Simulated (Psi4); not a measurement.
# C4H8S2 (1,3-dithiane): TPSSh/6-31G(d) (spherical functions)

Aim: the vertical ionisation energy of C4H8S2 (1,3-dithiane) at TPSSh/6-31G* (spherical functions), from 2 runs. 

The calculation is run with Psi4 1.11.

1 further run of the same task is left out (set aside as unsound or not needed). Runs told in other sessions of the task aren't counted.

## (1) The molecule

C4H8S2: 14 atoms, total charge 0, spin state singlet. SMILES: `C1CSCSC1`. Geometry: relaxed at PBE0-D4/def2-TZVP. This is one conformer, not always the lowest.

Bond lengths: C1–C2 1.519 Å, C2–S3 1.805 Å, S3–C4 1.798 Å, C4–S5 1.798 Å, C1–C6 1.519 Å, S5–C6 1.805 Å, C1–H7 1.093 Å, C1–H8 1.097 Å, C2–H9 1.096 Å, C2–H10 1.092 Å, C4–H11 1.094 Å, C4–H12 1.091 Å, C6–H13 1.092 Å, C6–H14 1.096 Å. Some angles: C1–C2–S3 114.2°, C2–C1–C6 113.4°, C2–S3–C4 98.6°, S3–C4–S5 115.1°, C4–S5–C6 98.6°, C1–C6–S5 114.2°, C1–C2–H9 110.5°, C1–C2–H10 110.6°, S3–C2–H9 109.0°, S3–C2–H10 104.9°.

## (2) Energy and gradient at TPSSh/6-31G(d) (spherical functions)

c4h8s2.py

```python
import psi4

psi4.set_memory('2200 MB')
psi4.set_num_threads(1)
psi4.core.set_output_file('run.log', False)

m = psi4.geometry("""
0 1
C      2.37512118     0.07592920    -0.37195479
C      0.78680637     2.46662172    -0.32268963
S     -2.12864420     2.24650642    -2.07790505
C     -3.51192372    -0.38550413    -0.43221816
S     -1.71226194    -3.26610815    -0.54435451
C      1.13508289    -2.14415885     0.95998087
H      2.79981823    -0.43611100    -2.32784023
H      4.17527428     0.47530391     0.57487358
H      0.35891568     3.01381081     1.62762111
H      1.80992299     4.03577470    -1.18763618
H     -3.88257460     0.13332018     1.53345606
H     -5.31772711    -0.77599714    -1.34557949
H      2.39983879    -3.77417991     0.98501974
H      0.71233226    -1.66520776     2.92926447
units bohr
symmetry c1
""")

options = {'basis': '6-31G*', 'puream': True, 'e_convergence': 1e-09, 'd_convergence': 1e-08, 'scf_type': 'pk', 'dft_radial_points': 99, 'dft_spherical_points': 590}
psi4.set_options(options)

result, w = psi4.gradient("tpssh", molecule=m, return_wfn=True)
psi4.oeprop(w, "QUADRUPOLE", "MULLIKEN_CHARGES", "DIPOLE", title="TPSSH")
print('gradient / Eh bohr^-1')
print(result.np.round(6))
print(f'energy = {w.energy():.10f} Eh')
```

Launch:

```bash
python c4h8s2.py
```

run.log:

```text
[...]
  Running in c1 symmetry.
[...]
  Nuclear repulsion =  379.740440818561353
[...]
  Multiplicity = 1
[...]
  Nalpha       = 32
  Nbeta        = 32
[...]
    Number of basis functions: 108
[...]
   @RKS iter   1:  -953.30122710680803    3.88806e-02   7.19040e-03 DIIS/ADIIS
[...]
   @RKS iter  12:  -953.63375885019366   -1.59162e-12   2.64111e-09 DIIS
[...]
  @RKS Final Energy:  -953.63375885019366
   => Energetics <=
    Nuclear Repulsion Energy =            379.7404408185613534
    One-Electron Energy =               -2066.0325459943087480
    Two-Electron Energy =                 801.5445645067395617
    DFT Exchange-Correlation Energy =     -68.8862181811858960
    Empirical Dispersion Energy =           0.0000000000000000
    VV10 Nonlocal Energy =                  0.0000000000000000
    Total Energy =                       -953.6337588501936580
[...]
  -Total Gradient:
     Atom            X                  Y                   Z
    ------   -----------------  -----------------  -----------------
       1       -0.005870947431     0.000445234278     0.003195296867
       2       -0.003398564685    -0.005996275512    -0.004235332755
       3        0.005341555469    -0.008850427163     0.011373596888
       4        0.007110026501    -0.000529729076    -0.003837877241
       5        0.003607184531     0.014079157632     0.004994221065
       6       -0.004034641463     0.002433204282    -0.006577948705
       7       -0.000584773105     0.000430669845     0.001709892899
       8       -0.001709805499    -0.000416241819    -0.001032289480
       9       -0.000140966142    -0.000650718494    -0.002149771348
      10       -0.001242930191    -0.001344183010     0.000555148960
      11        0.000936468747    -0.000450381985    -0.001871399837
      12        0.001573250087     0.000178842283     0.000217411248
[...]
 Multipole Moments:
 ------------------------------------------------------------------------------------
     Multipole            Electronic (a.u.)      Nuclear  (a.u.)        Total (a.u.)
 ------------------------------------------------------------------------------------
 L = 1.  Multiply by 2.5417464519 to convert [e a0] to [Debye]
 Dipole X            :         -4.5859480            5.1357022            0.5497542
 Dipole Y            :         -1.2942722            1.5318893            0.2376171
 Dipole Z            :         -3.4073904            4.1122586            0.7048682
 Magnitude           :                                                    0.9249491
 L = 2.  Multiply by 1.3450342976 to convert [e a0^2] to [Debye ang]
 Quadrupole XX       :       -306.9271268          272.3712782          -34.5558486
 Quadrupole XY       :         -8.4112595            9.0757785            0.6645190
[...]
```

Standard output:

```text
gradient / Eh bohr^-1
[[-0.005871  0.000445  0.003195]
 [-0.003399 -0.005996 -0.004235]
 [ 0.005342 -0.00885   0.011374]
 [ 0.00711  -0.00053  -0.003838]
 [ 0.003607  0.014079  0.004994]
 [-0.004035  0.002433 -0.006578]
 [-0.000585  0.000431  0.00171 ]
 [-0.00171  -0.000416 -0.001032]
 [-0.000141 -0.000651 -0.00215 ]
 [-0.001243 -0.001344  0.000555]
 [ 0.000936 -0.00045  -0.001871]
 [ 0.001573  0.000179  0.000217]
 [-0.001436  0.001245 -0.000166]
 [-0.000147 -0.000574 -0.002174]]
energy = -953.6337588502 Eh
```

Run time: 84 s. Hardware: 1 thread of INTEL XEON PLATINUM 8581C at 2.10GHz (Emerald Rapids), shared host; peak memory 1.1 GiB.

## (3) The doublet cation: the energy at UTPSSh/6-31G(d) (spherical functions)

job.in

```
memory 2200 MB

molecule molecule1 {
  1 2
  C      1.256860     0.040180    -0.196830
  C      0.416360     1.305280    -0.170760
  S     -1.126430     1.188800    -1.099580
  C     -1.858430    -0.204000    -0.228720
  S     -0.906090    -1.728350    -0.288060
  C      0.600660    -1.134640     0.508000
  H      1.481600    -0.230780    -1.231840
  H      2.209460     0.251520     0.304210
  H      0.189930     1.594840     0.861300
  H      0.957770     2.135640    -0.628470
  H     -2.054570     0.070550     0.811470
  H     -2.814020    -0.410640    -0.712050
  H      1.269940    -1.997210     0.521250
  H      0.376950    -0.881190     1.550100
  symmetry c1
  no_reorient
  no_com
}

set {
  reference            uks
  puream               true
  e_convergence        1e-09
  d_convergence        1e-08
  scf_type             pk
  dft_radial_points    99
  dft_spherical_points 590
  maxiter              100
}

E, wfn = energy('tpssh/6-31G*', return_wfn=True)
print_variables()
```

Launch:

```bash
psi4 -n 1 job.in job.out
```

job.out:

```text
[...]
  Running in c1 symmetry.
[...]
  Nuclear repulsion =  379.740440734128413
[...]
  Multiplicity = 2
[...]
  Nalpha       = 32
  Nbeta        = 31
[...]
    Number of basis functions: 108
[...]
   @UKS iter   1:  -953.05571403309546    2.84394e-01   6.80171e-03 ADIIS/DIIS
[...]
   @UKS iter  15:  -953.33953736256103   -4.32010e-12   7.07285e-09 DIIS
[...]
   @S^2 Observed:                7.551219541E-01
[...]
    Orbital Energies [Eh]
    ---------------------
    Alpha Occupied:
       1A    -88.957514     2A    -88.957509     3A    -10.377524
       4A    -10.344565     5A    -10.344546     6A    -10.322107
       7A     -8.104566     8A     -8.104558     9A     -6.055720
      10A     -6.055691    11A     -6.051315    12A     -6.051300
      13A     -6.048731    14A     -6.048730    15A     -1.048664
      16A     -0.970109    17A     -0.956703    18A     -0.824445
      19A     -0.822939    20A     -0.744097    21A     -0.665726
      22A     -0.643909    23A     -0.620187    24A     -0.619538
      25A     -0.602849    26A     -0.579911    27A     -0.556893
      28A     -0.532155    29A     -0.509914    30A     -0.502968
      31A     -0.454175    32A     -0.451280
[...]
  @UKS Final Energy:  -953.33953736256103
   => Energetics <=
    Nuclear Repulsion Energy =            379.7404407341284127
    One-Electron Energy =               -2052.0910047868737820
    Two-Electron Energy =                 787.6029105258717209
    DFT Exchange-Correlation Energy =     -68.5918838356874261
    Empirical Dispersion Energy =           0.0000000000000000
    VV10 Nonlocal Energy =                  0.0000000000000000
    Total Energy =                       -953.3395373625610318
  UHF NO Occupations:
  HONO-2 :   30  A 1.9996008
  HONO-1 :   31  A 1.9984291
[...]
 Multipole Moments:
 ------------------------------------------------------------------------------------
     Multipole            Electronic (a.u.)      Nuclear  (a.u.)        Total (a.u.)
 ------------------------------------------------------------------------------------
 L = 1.  Multiply by 2.5417464519 to convert [e a0] to [Debye]
 Dipole X            :         53.0493183          -53.6881775           -0.6388592
 Dipole Y            :         15.1797855          -15.2295863           -0.0498008
 Dipole Z            :         40.1627097          -40.1682642           -0.0055545
 Magnitude           :                                                    0.6408214
[...]
```

Wall time 2.1 min (1 thread of INTEL XEON PLATINUM 8581C at 2.10GHz (Emerald Rapids), shared host); peak memory 1.1 GiB.

## (4) What came out

Level: TPSSh/6-31G* (spherical functions).

| quantity | value |
| --- | --- |
| singlet C4H8S2: total energy | -953.63376 Eh |
| singlet C4H8S2: dipole moment | 2.35 D |
| singlet C4H8S2: HOMO energy | -5.51 eV |
| singlet C4H8S2: LUMO energy | 0.34 eV |
| singlet C4H8S2: HOMO–LUMO gap | 5.85 eV |
| singlet C4H8S2: largest force on an atom | 0.790 eV/Å |
| doublet cation: total energy | -953.33954 Eh |
| doublet cation: HOMO energy (highest over α and β) | -11.48 eV |
| doublet cation: LUMO energy (lowest over α and β) | -10.49 eV |
| doublet cation: ⟨S²⟩ | 0.755 |
| vertical ionisation energy (to the doublet cation) | 8.006 eV |

What this shows: Removing an electron at fixed nuclei costs 8.01 eV (772 kJ/mol). The largest force (singlet C4H8S2) is 0.79 eV/Å: the shape isn't a stationary point for this species at this level. The negative HOMO energy of the first species, 5.51 eV, lies 2.50 eV below that difference.
